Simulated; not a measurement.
**Tetragonal perovskite KNbO3 (high-temperature phase)**

The numbers are results of PBE (PAW), not measurements.

Numerical settings: plane-wave cutoff 520 eV, 8×8×8 k mesh, Fermi–Dirac smearing 0.01 eV, no spin polarisation, scalar-relativistic PAW data made under PBE.

Cell: relaxed at this level.

- equilibrium lattice constant a: 3.992 Å
- lattice parameter c: 4.230 Å
- bulk modulus: 61.1 GPa

Note: the relaxation could not lower the start's symmetry, so the cell can be a saddle point above a distorted one; the bulk modulus is −V dP/dV from two relaxed cells at ±2 % in volume.

It cost around 50 core-seconds (rough) of CPU time.

The program is a quantum-chemistry and plane-wave code.
